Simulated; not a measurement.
Two structures, one formula

Two relaxed structures of C$_{2}$H$_{3}$OS (charge +1), singlet (PBE0-D4/def2-TZVP; forces vanish, vibrations not checked).

A:

```xyz
7
angstrom
C -1.0378 1.1480 -0.2454
C -0.1484 0.2311 -0.2509
O 0.6984 -0.6215 -0.3270
S 1.2271 -1.5915 1.0593
H -0.7522 2.1809 -0.0511
H -2.0790 0.8961 -0.4421
H 2.0919 -2.2431 0.2571
```

B:

| atom | x (Å) | y (Å) | z (Å) |
| --- | --- | --- | --- |
| C1 | -0.7730 | 1.1788 | -0.3342 |
| C2 | 0.1570 | 0.5719 | 0.1006 |
| O3 | 1.2229 | -0.0717 | 0.5538 |
| S4 | 0.9006 | -1.5138 | 1.2454 |
| H5 | -1.5960 | 1.7391 | -0.7205 |
| H6 | 2.1401 | -1.6891 | 1.7724 |
| H7 | 1.1414 | -2.3466 | 0.1915 |

Program: an electronic-structure code. Basis: def2-TZVPP. Cores are frozen in the correlated methods. B3LYP uses VWN-RPA correlation.

Q: Which structure is lower at CCSD(T), and by how much? (An estimate is asked for; the value comes from the calculation.)

A: The calculation gives: A, by 1.305 eV (electronic energy, against the other). By their contacts, A is C₂H₃OS ([CH2][C][O][SH]), total charge +1 and B is C₂H₃OS ([CH][C][O][SH2]), total charge +1.

All methods give the same order:

```json
{"method": "PBE-D4", "E(B) − E(A) (eV)": "1.485"}
{"method": "r2SCAN-D4", "E(B) − E(A) (eV)": "1.474"}
{"method": "PBE0-D4", "E(B) − E(A) (eV)": "1.417"}
{"method": "B3LYP-D4", "E(B) − E(A) (eV)": "1.477"}
{"method": "wB97M-V", "E(B) − E(A) (eV)": "1.414"}
{"method": "HF", "E(B) − E(A) (eV)": "1.488"}
{"method": "MP2", "E(B) − E(A) (eV)": "1.107"}
{"method": "CCSD", "E(B) − E(A) (eV)": "1.310"}
{"method": "CCSD(T)", "E(B) − E(A) (eV)": "1.305"}
```

No T1 diagnostic of these runs exceeds 0.020.

Labels in which every atom is bracketed show which atoms are joined, not bond orders.

For scale, one of the runs: CCSD(T)/def2-TZVPP, 177 basis functions, launched by `dft run in.yaml --threads 2 --pin off --events-out ev --progress --plain --max-ram 4352MiB`. Time: 35 s of wall clock on 2 CPU threads of an Intel Xeon Platinum 8488C; the host was shared. Peak host memory: 1.6 GiB.
